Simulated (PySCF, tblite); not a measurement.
# C₂H₅N: changes of charge

Aim: compute the changes of charge of C₂H₅N (`C=NC`).

Programs: tblite 0.8.0 and PySCF 2.14.0, with routines of our own; each step states its level. All values are computed. Atoms count from 0.

## 1. The system as given

8 atoms, charge 0, multiplicity 1; geometry from: start built from the parent or by distance geometry.

## 2. Optimising the geometry with GFN2-xTB

Job settings and geometry (Å):

```
{"job": {"kind": "relax", "xc": "GFN2-xTB", "basis": "xTB"}, "charge": 0, "multiplicity": 1}
C      1.260800    -0.158900     0.325900
N      0.094700    -0.735600     0.232600
C     -0.987400     0.047900    -0.187700
H      2.070900    -0.771300     0.653600
H      1.390100     0.885200     0.091100
H     -0.708500     1.118100    -0.232100
H     -1.214400    -0.285200    -1.231700
H     -1.888100    -0.081400     0.454600
```

Run with:

```sh
$ OMP_NUM_THREADS=1 python redox_run.py task.json out
```

This one command runs all jobs of the session in turn.

The program printed:

```text
step      E/eV     max force
  0    -264.07207    3.682
  1    -264.11242    4.189
  2    -264.20893    0.560
  3    -264.21742    0.338
  4    -264.22946    0.328
  5    -264.23216    0.247
  6    -264.23569    0.161
  7    -264.23768    0.203
  8    -264.24026    0.173
  9    -264.24216    0.134
 10    -264.24399    0.145
 11    -264.24556    0.158
 12    -264.24692    0.118
 13    -264.24775    0.088
 14    -264.24813    0.062
 15    -264.24835    0.039
 16    -264.24856    0.048
 17    -264.24874    0.045
 18    -264.24888    0.044
 19    -264.24904    0.044
 20    -264.24931    0.076
 21    -264.24981    0.109
 22    -264.25061    0.118
 23    -264.25148    0.087
 24    -264.25206    0.075
 25    -264.25249    0.060
 26    -264.25275    0.048
 27    -264.25290    0.038
 28    -264.25298    0.029
 29    -264.25303    0.025
 30    -264.25307    0.021
 31    -264.25310    0.014
 32    -264.25312    0.013
 33    -264.25315    0.012
 34    -264.25317    0.014
 35    -264.25319    0.013
 36    -264.25320    0.009
```

Hardware: 1 thread of Arm Neoverse V2, shared host.

Step by step: (not every step is listed)

```
step  energy from step 0 (eV)  largest force (eV/Å)
   0                   0.0000                3.6823
   1                  -0.0403                4.1891
   2                  -0.1369                0.5601
   3                  -0.1454                0.3382
   4                  -0.1574                0.3282
   5                  -0.1601                0.2469
   6                  -0.1636                0.1613
   7                  -0.1656                0.2033
   8                  -0.1682                0.1735
  10                  -0.1719                0.1446
  12                  -0.1748                0.1183
  14                  -0.1761                0.0617
  16                  -0.1765                0.0480
  18                  -0.1768                0.0445
  20                  -0.1772                0.0756
  22                  -0.1785                0.1184
  24                  -0.1800                0.0748
  26                  -0.1807                0.0477
  28                  -0.1809                0.0291
  30                  -0.1810                0.0210
  31                  -0.1810                0.0140
  32                  -0.1811                0.0126
  33                  -0.1811                0.0122
  34                  -0.1811                0.0144
  35                  -0.1811                0.0135
  36                  -0.1811                0.0092
```

Distances of close pairs at the start and the end, largest changes first:

```
 bond  before (Å)  after (Å)  change (Å)
C0–N1       1.304      1.250      -0.055
C2–H6       1.119      1.091      -0.028
N1–C2       1.401      1.428      +0.027
C2–H7       1.114      1.091      -0.023
C0–H4       1.078      1.098      +0.020
C0–H3       1.067      1.080      +0.013
C2–H5       1.107      1.099      -0.008
```

The end geometry stands in the next job.

## 3. Harmonic vibrations with GFN2-xTB

Job settings and geometry (Å):

```
{"job": {"kind": "ir", "xc": "GFN2-xTB", "basis": "xTB"}, "charge": 0, "multiplicity": 1}
C      1.247900    -0.174032     0.349839
N      0.138212    -0.714359     0.154500
C     -0.988749     0.066948    -0.243070
H      2.078642    -0.795607     0.649370
H      1.443705     0.900197     0.238443
H     -0.771831     1.139460    -0.346875
H     -1.352705    -0.327171    -1.192679
H     -1.777059    -0.076611     0.496822
```

The program printed:

```text
mode    cm-1     km/mol
  1     201.9     11.32
  2     451.4      7.93
  3     668.8      0.79
  4     985.7      9.05
  5    1012.3     21.56
  6    1064.6      2.88
  7    1095.3      0.05
  8    1206.1     19.40
  9    1388.2      0.03
 10    1421.6      6.04
 11    1456.2      3.08
 12    1471.4     13.49
 13    1763.2     26.46
 14    2852.2     96.61
 15    2882.4    105.37
 16    2989.9     18.32
 17    3005.4     18.44
 18    3077.9     30.64
ZPE 173.426  H(298)-E 186.278  G(298)-E 108.338 kJ/mol  S 261.41 J/(mol K)
```

The strongest bands and the atoms that carry them (share of the mass-weighted mode):

```csv
cm⁻¹,km/mol,atoms
1012,21.6,"C2 43 %, N1 19 %, H3 12 %, C0 12 %"
1206,19.4,"N1 28 %, H5 14 %, H4 13 %, H3 13 %"
1763,26.5,"C0 48 %, N1 48 %"
2852,96.6,H4 91 %
2882,105.4,H5 91 %
2990,18.3,"H6 47 %, H7 45 %"
3005,18.4,"H7 49 %, H6 47 %"
3078,30.6,H3 93 %
```

## 4. Optimising the geometry at PBE0-D3(BJ)/def2-SVP

The job, as its differences from that of step 3:

```diff
@@ -1,2 +1,2 @@
-{"job": {"kind": "ir", "xc": "GFN2-xTB", "basis": "xTB"}, "charge": 0, "multiplicity": 1}
+{"job": {"xc": "PBE0", "basis": "def2-SVP", "d3": "d3bj", "grid": 1, "kind": "geom"}, "charge": 0, "multiplicity": 1}
 C      1.247900    -0.174032     0.349839
```

The program printed:

```text
step   0  E = -133.67804916  max force = 0.012487
step   1  E = -133.67920029  max force = 0.002107
step   2  E = -133.67921071  max force = 0.000101
optimisation converged
```

It took 3.4 s on 1 thread of Arm Neoverse V2, shared host.

Step by step:

| step | energy from step 0 (eV) | largest force component (eV/Å) |
| --- | --- | --- |
| 0 | 0.0000 | 0.6421 |
| 1 | -0.0313 | 0.1083 |
| 2 | -0.0316 | 0.0052 |

Close pairs (by a distance rule), those that changed most:

```csv
bond,before (Å),after (Å),change (Å)
C0–H3,1.080,1.100,+0.020
C0–H4,1.098,1.110,+0.013
C0–N1,1.250,1.261,+0.012
C2–H7,1.091,1.102,+0.012
C2–H6,1.091,1.102,+0.011
C2–H5,1.099,1.109,+0.010
N1–C2,1.428,1.435,+0.007
```

The next job starts from the end point, and lists it.

```csv
at the end point,value
point group (found at 0.08 Å tolerance),Cs
"rotational constants (GHz, main isotopes)","53.942, 10.685, 9.439"
dipole moment (D),1.42
```

## 5. Harmonic vibrations (C₂H₅N): PBE0-D3(BJ)/def2-SVP

Job settings and geometry (Å):

```
{"job": {"xc": "PBE0", "basis": "def2-SVP", "d3": "d3bj", "grid": 2, "kind": "hessian"}, "charge": 0, "multiplicity": 1}
C      1.247922    -0.191296     0.354563
N      0.133449    -0.747657     0.157043
C     -0.979061     0.065685    -0.242335
H      2.112455    -0.798447     0.661248
H      1.417475     0.899696     0.235710
H     -0.743186     1.144838    -0.344164
H     -1.373214    -0.303156    -1.203243
H     -1.796016    -0.051001     0.488256
```

The program printed:

```text
coarse grid: 6336 points
cycle   1  E = -133.6452054109  dE =  1.431e-01  |g| = 2.533e-01  |ddm| = 2.686e+00
cycle   2  E = -133.6238900426  dE =  2.132e-02  |g| = 4.028e-01  |ddm| = 6.762e-01
cycle   3  E = -133.6622940486  dE = -3.840e-02  |g| = 6.247e-02  |ddm| = 3.987e-01
cycle   4  E = -133.6631310997  dE = -8.371e-04  |g| = 1.835e-02  |ddm| = 6.130e-02
cycle   5  E = -133.6632124242  dE = -8.132e-05  |g| = 2.575e-03  |ddm| = 1.678e-02
cycle   6  E = -133.6632139290  dE = -1.505e-06  |g| = 4.973e-04  |ddm| = 3.014e-03
final grid: 60272 points
cycle   7  E = -133.6792120318  dE = -9.949e-06  |g| = 5.002e-03  |ddm| = 1.257e-02
cycle   8  E = -133.6792104045  dE =  1.627e-06  |g| = 5.690e-03  |ddm| = 1.060e-02
cycle   9  E = -133.6792184276  dE = -8.023e-06  |g| = 1.343e-03  |ddm| = 5.928e-03
cycle  10  E = -133.6792188461  dE = -4.185e-07  |g| = 9.700e-05  |ddm| = 1.016e-03
cycle  11  E = -133.6792188477  dE = -1.590e-09  |g| = 3.785e-05  |ddm| = 9.434e-05
cycle  12  E = -133.6792188481  dE = -3.459e-10  |g| = 8.643e-06  |ddm| = 4.070e-05
cycle  13  E = -133.6792188481  dE = -1.825e-11  |g| = 8.112e-07  |ddm| = 7.425e-06
converged SCF energy = -133.6792188481

mode    cm-1
  1     227.0
  2     463.8
  3     700.9
  4    1019.1
  5    1061.4
  6    1120.1
  7    1134.5
  8    1232.9
  9    1414.0
 10    1450.2
 11    1455.3
 12    1488.2
 13    1798.0
 14    2988.5
 15    3002.8
 16    3106.8
 17    3133.6
 18    3161.0
ZPE 179.189  H(298)-E 191.816  G(298)-E 114.253 kJ/mol  S 260.15 J/(mol K)
```

Wall time 31 s (1 thread of Arm Neoverse V2, shared host); peak memory 1 GiB.

Zero-point energy 179.19 kJ/mol (xTB gave 173.43).

## 6. Single point (C₂H₅N): wB97X-D3(BJ)/ma-def2-TZVP

Geometry: PBE0-D3(BJ)/def2-SVP.

The job, as its differences from that of step 5:

```diff
@@ -1,2 +1,2 @@
-{"job": {"xc": "PBE0", "basis": "def2-SVP", "d3": "d3bj", "grid": 2, "kind": "hessian"}, "charge": 0, "multiplicity": 1}
+{"job": {"kind": "sp", "xc": "wB97X", "basis": "ma-def2-TZVP", "d3": "d3bj", "grid": 2}, "charge": 0, "multiplicity": 1}
 C      1.247922    -0.191296     0.354563
```

The program printed:

```text
coarse grid: 6336 points
cycle   1  E = -134.0373072952  dE =  2.182e-01  |g| = 2.849e-01  |ddm| = 1.850e+00
cycle   2  E = -134.0404042074  dE = -3.097e-03  |g| = 3.130e-01  |ddm| = 4.030e-01
cycle   3  E = -134.0594991778  dE = -1.909e-02  |g| = 3.051e-02  |ddm| = 1.867e-01
cycle   4  E = -134.0597869772  dE = -2.878e-04  |g| = 9.419e-03  |ddm| = 3.617e-02
cycle   5  E = -134.0598184690  dE = -3.149e-05  |g| = 3.146e-03  |ddm| = 1.399e-02
cycle   6  E = -134.0598220387  dE = -3.570e-06  |g| = 1.104e-03  |ddm| = 4.330e-03
final grid: 60272 points
cycle   7  E = -134.0495973860  dE = -2.227e-05  |g| = 1.689e-03  |ddm| = 2.066e-02
cycle   8  E = -134.0495979590  dE = -5.729e-07  |g| = 9.277e-04  |ddm| = 2.446e-03
cycle   9  E = -134.0495981354  dE = -1.765e-07  |g| = 2.493e-04  |ddm| = 6.959e-04
cycle  10  E = -134.0495981490  dE = -1.356e-08  |g| = 1.597e-04  |ddm| = 3.005e-04
cycle  11  E = -134.0495981545  dE = -5.493e-09  |g| = 1.833e-05  |ddm| = 1.483e-04
converged SCF energy = -134.0495981545
```

It took 2.6 s on 1 thread of Arm Neoverse V2, shared host; peak memory 0.53 GiB.

## 7. Single point (C₂H₅N+ (doublet)): wB97X-D3(BJ)/ma-def2-TZVP

Geometry: PBE0-D3(BJ)/def2-SVP, that of another charge or spin state.

The job, as its differences from that of step 6:

```diff
@@ -1,2 +1,2 @@
-{"job": {"kind": "sp", "xc": "wB97X", "basis": "ma-def2-TZVP", "d3": "d3bj", "grid": 2}, "charge": 0, "multiplicity": 1}
+{"job": {"kind": "sp", "xc": "wB97X", "basis": "ma-def2-TZVP", "d3": "d3bj", "grid": 2}, "charge": 1, "multiplicity": 2}
 C      1.247922    -0.191296     0.354563
```

The program printed:

```text
final grid: 60272 points
cycle   1  E = -133.6168683764  dE = -5.122e-03  |g| = 4.117e-01  |ddm| = 4.357e-01
cycle   2  E = -133.5864654981  dE =  3.040e-02  |g| = 4.821e-01  |ddm| = 3.900e-01
cycle   3  E = -133.6840503970  dE = -9.758e-02  |g| = 3.384e-02  |ddm| = 2.305e-01
cycle   4  E = -133.6848273977  dE = -7.770e-04  |g| = 1.161e-02  |ddm| = 2.536e-02
cycle   5  E = -133.6851010095  dE = -2.736e-04  |g| = 5.546e-03  |ddm| = 1.609e-02
cycle   6  E = -133.6851979248  dE = -9.692e-05  |g| = 2.744e-03  |ddm| = 1.098e-02
cycle   7  E = -133.6852235826  dE = -2.566e-05  |g| = 1.504e-03  |ddm| = 5.991e-03
cycle   8  E = -133.6852322328  dE = -8.650e-06  |g| = 8.464e-04  |ddm| = 3.522e-03
cycle   9  E = -133.6852359472  dE = -3.714e-06  |g| = 3.567e-04  |ddm| = 2.778e-03
cycle  10  E = -133.6852366297  dE = -6.826e-07  |g| = 9.389e-05  |ddm| = 1.538e-03
cycle  11  E = -133.6852366534  dE = -2.362e-08  |g| = 3.786e-05  |ddm| = 2.318e-04
cycle  12  E = -133.6852366567  dE = -3.338e-09  |g| = 2.143e-05  |ddm| = 7.492e-05
converged SCF energy = -133.6852366567
```

It took 6.4 s on 1 thread of Arm Neoverse V2, shared host; peak memory 0.54 GiB.

## 8. Geometry optimisation with GFN2-xTB

This step treats C2H5N+ (doublet), labelled `C=[N+]C` (the label fixes atoms and charge, not where charge and spin sit).

Job settings and geometry (Å):

```
{"job": {"kind": "relax", "xc": "GFN2-xTB", "basis": "xTB"}, "charge": 1, "multiplicity": 2}
C      1.264200    -0.197400     0.349300
N      0.122700    -0.739000     0.134000
C     -0.961600     0.058100    -0.239100
H      2.110000    -0.783800     0.640600
H      1.414300     0.895900     0.247000
H     -0.754200     1.143100    -0.352900
H     -1.372800    -0.297300    -1.214200
H     -1.784600    -0.042000     0.493300
```

The program printed:

```text
step      E/eV     max force
  0    -249.96860    5.222
  1    -250.15836    4.796
  2    -250.32349    1.060
  3    -250.37348    0.816
  4    -250.42003    0.815
  5    -250.44787    0.817
  6    -250.51208    0.659
  7    -250.55732    0.731
  8    -250.60660    0.704
  9    -250.65001    0.578
 10    -250.67530    0.352
 11    -250.68419    0.341
 12    -250.69168    0.218
 13    -250.69718    0.172
 14    -250.70080    0.122
 15    -250.70258    0.117
 16    -250.70360    0.114
 17    -250.70434    0.072
 18    -250.70469    0.023
 19    -250.70474    0.012
 20    -250.70475    0.012
 21    -250.70476    0.007
```

Relaxation path:

```
step  energy from step 0 (eV)  largest force (eV/Å)
   0                   0.0000                5.2219
   1                  -0.1898                4.7956
   2                  -0.3549                1.0596
   3                  -0.4049                0.8160
   4                  -0.4514                0.8147
   5                  -0.4793                0.8166
   6                  -0.5435                0.6592
   7                  -0.5887                0.7309
   8                  -0.6380                0.7043
   9                  -0.6814                0.5783
  10                  -0.7067                0.3523
  11                  -0.7156                0.3406
  12                  -0.7231                0.2183
  13                  -0.7286                0.1715
  14                  -0.7322                0.1218
  15                  -0.7340                0.1167
  16                  -0.7350                0.1143
  17                  -0.7357                0.0716
  18                  -0.7361                0.0234
  19                  -0.7361                0.0116
  20                  -0.7361                0.0120
  21                  -0.7362                0.0073
```

Close pairs (by a distance rule), those that changed most:

```csv
bond,before (Å),after (Å),change (Å)
C0–N1,1.282,1.218,-0.064
N1–C2,1.397,1.353,-0.043
C0–H3,1.070,1.093,+0.023
C2–H6,1.116,1.098,-0.019
C2–H7,1.106,1.097,-0.009
C0–H4,1.108,1.100,-0.009
C2–H5,1.110,1.106,-0.004
```

The next job starts from the end point, and lists it.

## 9. Vibrational analysis with GFN2-xTB

Job settings and geometry (Å):

```
{"job": {"kind": "ir", "xc": "GFN2-xTB", "basis": "xTB"}, "charge": 1, "multiplicity": 2}
C      1.355683    -0.138322     0.366608
N      0.179151    -0.289482     0.089440
C     -1.070480     0.081285    -0.273536
H      1.984019    -0.991012     0.636088
H      1.883428     0.826386     0.374618
H     -1.159505     1.168069    -0.460270
H     -1.355520    -0.438398    -1.197255
H     -1.778839    -0.181039     0.522255
```

The program printed:

```text
mode    cm-1     km/mol
  1      32.8      0.26
  2     232.0     30.83
  3     382.7     24.72
  4     913.7     82.81
  5     925.3      6.44
  6     997.9     19.66
  7    1044.9      4.75
  8    1079.1     49.41
  9    1276.9    150.39
 10    1282.0     70.04
 11    1314.1     43.17
 12    1347.7     76.77
 13    1947.3    174.96
 14    2798.5     47.95
 15    2812.9     87.51
 16    2913.0    160.86
 17    2933.9     32.75
 18    2943.0     34.89
ZPE 162.559  H(298)-E 177.596  G(298)-E 93.521 kJ/mol  S 281.99 J/(mol K)
```

Which atoms move in the most intense modes:

```
cm⁻¹  km/mol                               atoms
 914    82.8           H3 37 %, H4 33 %, C0 23 %
1079    49.4  C2 38 %, C0 15 %, H5 14 %, N1 14 %
1277   150.4           H3 34 %, H4 26 %, H5 12 %
1282    70.0           H5 43 %, H7 28 %, H6 25 %
1348    76.8           H7 35 %, H6 35 %, C2 19 %
1947   175.0                    N1 58 %, C0 37 %
2813    87.5                    H4 73 %, H5 16 %
2913   160.9                             H3 86 %
```

## 10. Geometry optimisation at PBE0-D3(BJ)/def2-SVP

This step treats C2H5N+ (doublet), labelled `C=[N+]C` (the label fixes atoms and charge, not where charge and spin sit).

The job, as its differences from that of step 9:

```diff
@@ -1,2 +1,2 @@
-{"job": {"kind": "ir", "xc": "GFN2-xTB", "basis": "xTB"}, "charge": 1, "multiplicity": 2}
+{"job": {"xc": "PBE0", "basis": "def2-SVP", "d3": "d3bj", "grid": 1, "kind": "geom"}, "charge": 1, "multiplicity": 2}
 C      1.355683    -0.138322     0.366608
```

The program printed:

```text
step   0  E = -133.35379203  max force = 0.029277
step   1  E = -133.35665740  max force = 0.003765
step   2  E = -133.35671854  max force = 0.000622
step   3  E = -133.35672017  max force = 0.000074
optimisation converged
```

Run time: 6.4 s. Hardware: 1 thread of Arm Neoverse V2, shared host.

Relaxation path:

```
step  energy from step 0 (eV)  largest force component (eV/Å)
   0                   0.0000                          1.5055
   1                  -0.0780                          0.1936
   2                  -0.0796                          0.0320
   3                  -0.0797                          0.0038
```

Distances of close pairs at the start and the end, largest changes first:

| bond | before (Å) | after (Å) | change (Å) |
| --- | --- | --- | --- |
| N1–C2 | 1.353 | 1.394 | +0.041 |
| C0–N1 | 1.218 | 1.235 | +0.016 |
| C0–H3 | 1.093 | 1.107 | +0.014 |
| C0–H4 | 1.100 | 1.111 | +0.011 |
| C2–H5 | 1.106 | 1.112 | +0.006 |
| C2–H7 | 1.097 | 1.102 | +0.005 |
| C2–H6 | 1.098 | 1.102 | +0.005 |

The end geometry stands in the next job.

| at the end point | value |
| --- | --- |
| point group (found at 0.08 Å tolerance) | Cs |
| rotational constants (GHz, main isotopes) | 89.724, 8.847, 8.503 |
| ⟨S²⟩ | 0.762 |

## 11. Harmonic vibrations (C2H5N+ (doublet), C=[N+]C): PBE0-D3(BJ)/def2-SVP

Job settings and geometry (Å):

```
{"job": {"xc": "PBE0", "basis": "def2-SVP", "d3": "d3bj", "grid": 2, "kind": "hessian"}, "charge": 1, "multiplicity": 2}
C      1.389947    -0.143112     0.373672
N      0.194535    -0.271784     0.093181
C     -1.103108     0.075201    -0.278718
H      1.998033    -1.027468     0.645346
H      1.875170     0.856337     0.358927
H     -1.141284     1.173144    -0.451901
H     -1.372456    -0.442336    -1.214033
H     -1.804213    -0.184137     0.531232
```

The program printed:

```text
coarse grid: 6336 points
cycle   1  E = -133.3191913364  dE =  5.322e-01  |g| = 1.804e-01  |ddm| = 1.919e+00
cycle   2  E = -133.3201787515  dE = -9.874e-04  |g| = 2.080e-01  |ddm| = 3.860e-01
cycle   3  E = -133.3390490237  dE = -1.887e-02  |g| = 6.145e-02  |ddm| = 1.640e-01
cycle   4  E = -133.3406423409  dE = -1.593e-03  |g| = 2.477e-02  |ddm| = 6.099e-02
cycle   5  E = -133.3410497365  dE = -4.074e-04  |g| = 7.241e-03  |ddm| = 2.654e-02
cycle   6  E = -133.3411103664  dE = -6.063e-05  |g| = 3.720e-03  |ddm| = 1.062e-02
cycle   7  E = -133.3411382689  dE = -2.790e-05  |g| = 1.664e-03  |ddm| = 7.969e-03
cycle   8  E = -133.3411494964  dE = -1.123e-05  |g| = 7.094e-04  |ddm| = 6.725e-03
cycle   9  E = -133.3411515002  dE = -2.004e-06  |g| = 1.489e-04  |ddm| = 3.577e-03
final grid: 60272 points
cycle  10  E = -133.3567261522  dE = -1.108e-05  |g| = 2.838e-03  |ddm| = 8.285e-03
cycle  11  E = -133.3567264844  dE = -3.322e-07  |g| = 2.831e-03  |ddm| = 4.748e-03
cycle  12  E = -133.3567303665  dE = -3.882e-06  |g| = 7.927e-04  |ddm| = 2.520e-03
cycle  13  E = -133.3567306645  dE = -2.980e-07  |g| = 8.660e-05  |ddm| = 5.722e-04
cycle  14  E = -133.3567306744  dE = -9.869e-09  |g| = 4.291e-05  |ddm| = 1.454e-04
cycle  15  E = -133.3567306775  dE = -3.118e-09  |g| = 2.467e-05  |ddm| = 8.074e-05
cycle  16  E = -133.3567306792  dE = -1.728e-09  |g| = 1.090e-05  |ddm| = 7.904e-05
cycle  17  E = -133.3567306796  dE = -3.871e-10  |g| = 2.848e-06  |ddm| = 4.448e-05
cycle  18  E = -133.3567306796  dE = -3.104e-11  |g| = 6.776e-07  |ddm| = 1.469e-05
converged SCF energy = -133.3567306796

mode    cm-1
  1     131.6
  2     210.3
  3     355.9
  4     932.1
  5     966.0
  6    1027.0
  7    1078.5
  8    1098.0
  9    1352.1
 10    1363.4
 11    1371.7
 12    1416.5
 13    1895.3
 14    2973.8
 15    3004.6
 16    3110.3
 17    3125.6
 18    3169.3
ZPE 170.958  H(298)-E 185.559  G(298)-E 102.536 kJ/mol  S 278.46 J/(mol K)
```

It took 61 s on 1 thread of Arm Neoverse V2, shared host; peak memory 1.1 GiB.

Zero-point energy 170.96 kJ/mol (xTB gave 162.56).

## 12. Single point (C2H5N): wB97X-D3(BJ)/ma-def2-TZVP

Geometry: PBE0-D3(BJ)/def2-SVP, that of another charge or spin state.

The job, as its differences from that of step 11:

```diff
@@ -1,2 +1,2 @@
-{"job": {"xc": "PBE0", "basis": "def2-SVP", "d3": "d3bj", "grid": 2, "kind": "hessian"}, "charge": 1, "multiplicity": 2}
+{"job": {"kind": "sp", "xc": "wB97X", "basis": "ma-def2-TZVP", "d3": "d3bj", "grid": 2}, "charge": 0, "multiplicity": 1}
 C      1.389947    -0.143112     0.373672
```

The program printed:

```text
coarse grid: 6336 points
cycle   1  E = -133.9975319988  dE =  3.253e-01  |g| = 3.078e-01  |ddm| = 1.913e+00
cycle   2  E = -133.9990246280  dE = -1.493e-03  |g| = 3.395e-01  |ddm| = 3.759e-01
cycle   3  E = -134.0208188428  dE = -2.179e-02  |g| = 2.929e-02  |ddm| = 1.944e-01
cycle   4  E = -134.0210682236  dE = -2.494e-04  |g| = 1.376e-02  |ddm| = 3.507e-02
cycle   5  E = -134.0211174049  dE = -4.918e-05  |g| = 3.394e-03  |ddm| = 1.302e-02
cycle   6  E = -134.0211221690  dE = -4.764e-06  |g| = 9.740e-04  |ddm| = 5.302e-03
final grid: 60272 points
cycle   7  E = -134.0110156835  dE = -2.157e-05  |g| = 1.818e-03  |ddm| = 2.287e-02
cycle   8  E = -134.0110163614  dE = -6.779e-07  |g| = 9.582e-04  |ddm| = 2.729e-03
cycle   9  E = -134.0110165627  dE = -2.013e-07  |g| = 1.469e-04  |ddm| = 6.743e-04
cycle  10  E = -134.0110165727  dE = -9.994e-09  |g| = 8.795e-05  |ddm| = 3.817e-04
converged SCF energy = -134.0110165727
```

It took 2.2 s on 1 thread of Arm Neoverse V2, shared host; peak memory 0.53 GiB.

[end of part 1 of 3]
